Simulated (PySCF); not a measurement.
# C5H13N (N-butylmethylamine): B3LYP/6-31G(d) (spherical functions)

What is the energy change on altering one bond length of C5H13N (N-butylmethylamine) at B3LYP/6-31G* (spherical functions)? The job is set up through a Python script.

The calculation is run with PySCF 2.14.0.

3 further runs of the same task are left out: 3 set aside as unsound or not needed.

### 1 Starting point

The species is C5H13N (19 atoms), meant as a singlet with charge 0. SMILES: `CCCCNC`. Geometry: relaxed at GFN2-xTB. This is one conformer, not always the lowest.

Some bond lengths: C1–C2 1.524 Å, C2–C3 1.529 Å, C3–C4 1.527 Å, C4–N5 1.450 Å, N5–C6 1.446 Å, C1–H7 1.088 Å, C1–H8 1.086 Å, C1–H9 1.088 Å, C2–H10 1.091 Å, C2–H11 1.093 Å, C3–H12 1.094 Å, C3–H13 1.092 Å, C4–H14 1.094 Å, C4–H15 1.107 Å, N5–H16 1.017 Å, C6–H17 1.091 Å. Some angles: C1–C2–C3 113.0°, C2–C3–C4 113.1°, C3–C4–N5 110.9°, C4–N5–C6 113.0°, C1–C2–H10 109.4°, C1–C2–H11 108.9°, C3–C2–H10 108.5°, C3–C2–H11 108.6°, C2–C1–H7 110.2°, C2–C1–H8 110.8°.

### 2 The energy at B3LYP/6-31G(d) (spherical functions)

Contents of run.py:

```python
from pyscf import gto, dft

mol = gto.M(
    atom=[
    ('C', (-2.228100, -0.616530, -0.590440)),
    ('C', (-1.417630, 0.667290, -0.719770)),
    ('C', (-0.010850, 0.433810, -1.271050)),
    ('C', (0.906030, -0.287440, -0.285140)),
    ('N', (1.017950, 0.454200, 0.956370)),
    ('C', (1.887730, -0.183670, 1.919590)),
    ('H', (-3.240260, -0.390790, -0.262570)),
    ('H', (-1.778610, -1.284460, 0.138770)),
    ('H', (-2.284540, -1.133660, -1.546510)),
    ('H', (-1.332350, 1.141740, 0.258450)),
    ('H', (-1.943920, 1.353280, -1.388040)),
    ('H', (0.435930, 1.400520, -1.519330)),
    ('H', (-0.067170, -0.152430, -2.190830)),
    ('H', (0.496000, -1.271760, -0.042480)),
    ('H', (1.890870, -0.450550, -0.763540)),
    ('H', (1.357010, 1.391570, 0.756720)),
    ('H', (1.455730, -1.146480, 2.195580)),
    ('H', (2.907920, -0.362130, 1.542580)),
    ('H', (1.948250, 0.437510, 2.811650)),
],
    spin=0,
    verbose=4,
    basis='6-31g*',
    max_memory=1860,
)

mf = dft.RKS(mol)
mf.xc = 'b3lyp'
mf.grids.level = 5
mf.conv_tol = 1e-10
mf.kernel()
if not mf.converged:
    mf = mf.newton().run(mf.mo_coeff, mf.mo_occ)

e_tot = mf.e_tot
print('E = %.10f Eh' % e_tot)
```

Started as:

```sh
$ OMP_NUM_THREADS=1 python run.py
```

What it wrote:

```text
PySCF version 2.14.0

[... 87 lines left out ...]
converged SCF energy = -253.099792510222
E = -253.0997925102 Eh
```

Wall time 47 s (1 thread of Intel Xeon at 2.70GHz, shared host); peak memory 0.6 GiB.

### 3 The distorted shape at the same level

Contents of mol.xyz:

```xyz
19
C5H13N
C     -2.330436    -1.185870    -1.764304
C     -1.519966     0.097950    -1.893634
C     -0.113186    -0.135530    -2.444914
C      0.803694    -0.856780    -1.459004
N      0.915614    -0.115140    -0.217494
C      1.785394    -0.753010     0.745726
H     -3.342596    -0.960130    -1.436434
H     -1.880946    -1.853800    -1.035094
H     -2.386876    -1.703000    -2.720374
H     -1.332350     1.141740     0.258450
H     -2.046256     0.783940    -2.561904
H      0.333594     0.831180    -2.693194
H     -0.169506    -0.721770    -3.364694
H      0.393664    -1.841100    -1.216344
H      1.788534    -1.019890    -1.937404
H      1.254674     0.822230    -0.417144
H      1.353394    -1.715820     1.021716
H      2.805584    -0.931470     0.368716
H      1.845914    -0.131830     1.637786
```

Contents of job.py:

```python
from pyscf import gto, dft

mol = gto.M(
    atom='mol.xyz',
    basis='6-31g*',
    spin=0,
    max_memory=1860,
    verbose=4,
)

myscf = dft.RKS(mol, xc='b3lyp')
myscf.conv_tol = 1e-10
myscf.grids.level = 5
myscf.kernel()
if not myscf.converged:
    myscf = myscf.newton().run(myscf.mo_coeff, myscf.mo_occ)

etot = myscf.e_tot
print('E(%s) = %.9f' % ('B3LYP', etot))
```

Started as:

```sh
$ OMP_NUM_THREADS=1 python job.py
```

What it wrote:

```text
PySCF version 2.14.0

[... 89 lines left out ...]
converged SCF energy = -252.926058278417
E(B3LYP) = -252.926058278
```

It took 43 s on 1 thread of Intel Xeon at 2.70GHz, shared host; peak memory 0.6 GiB.

### 4 What came out

Level: B3LYP/6-31G* (spherical functions).

| quantity | value |
| --- | --- |
| first shape: total energy | -253.09979 Eh |
| first shape: dipole moment | 0.96 D |
| first shape: HOMO energy | -5.82 eV |
| first shape: LUMO energy | 2.27 eV |
| first shape: HOMO–LUMO gap | 8.09 eV |
| distorted shape: total energy | -252.92606 Eh |
| distorted shape: dipole moment | 2.15 D |
| distorted shape: HOMO energy | -5.17 eV |
| distorted shape: LUMO energy | -2.14 eV |
| distorted shape: HOMO–LUMO gap | 3.03 eV |
| energy change with the C2–H10 bond stretched from 1.091 to 2.399 Å | 4.728 eV |

**Reading.** One bond (distorted shape) is far stretched, which a spin-restricted single reference describes badly; a broken-symmetry solution may lie lower. With the C2–H10 bond stretched from 1.091 to 2.399 Å the energy rises by 4.73 eV (109 kcal/mol). The first shape isn't relaxed at this level, so the change isn't measured from a minimum. A restricted reference can't describe the breaking bond well at this length.
